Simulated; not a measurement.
Input file for the program: R-r2SCAN/def2-TZVPPD on CH4 (SMILES C). Files ending in .json are basis or fitting sets from the Basis Set Exchange.

Input:
```yaml
crystal:
  periodic: [false, false, false]
  atoms:
    - {symbol: C, position_ang: [0.01115426, -0.01386974, -0.44916871]}
    - {symbol: H, position_ang: [0.57465502, 0.14076704, 0.46940554]}
    - {symbol: H, position_ang: [0.58796746, 0.34760544, -1.29957537]}
    - {symbol: H, position_ang: [-0.19266256, -1.07662218, -0.57515471]}
    - {symbol: H, position_ang: [-0.93059133, 0.53087423, -0.39220906]}
basis:
  gaussian:
    orbitals: def2-TZVPPD.json
hamiltonian:
  xc: {name: r2SCAN}
scf: {lower_state_search: off}
```

The log:

```
WARN dft: RAYON_NUM_THREADS=2 ignored (pool sized by the plan → 2); use --threads N
Functional definition: r2SCAN
these checks for a lower state are left out or cut short: stability, starts, cluster_reference, orbital_swaps, neighbouring_geometries, increment
integrals: 0.01 GiB planned
410 factors; their error is unknown
mean field: 0.22 GiB planned
mean field evaluation 1: about -1096.0210 eV, gradient 5.2e1 eV
mean field evaluation 2: about -1093.1269 eV, gradient 5.8e1 eV
mean field evaluation 4: about -1102.1018 eV, gradient 1.8e-1 eV
mean field evaluation 8: about -1102.0855 eV, gradient 4.5e-1 eV
mean field evaluation 16: about -1102.0858 eV, gradient 5.3e-7 eV
mean field -1102.08575371 eV, -40.5009044284 hartree, gradient 5.3e-7 eV, S^2 0.000000; 0 other end points of the search recorded, 0 dependent functions left out
reference -1102.08576128 eV, -40.5009047065 hartree; 5, 5 occupied and 100, 100 virtual orbitals, 410 factors
Total energy: -1102.08576128 eV, -40.5009047065 hartree
Checks for a lower state left out: stability, starts, cluster_reference, orbital_swaps, neighbouring_geometries, increment
```

The run converged.

Cost: very roughly 0.5 core-seconds.
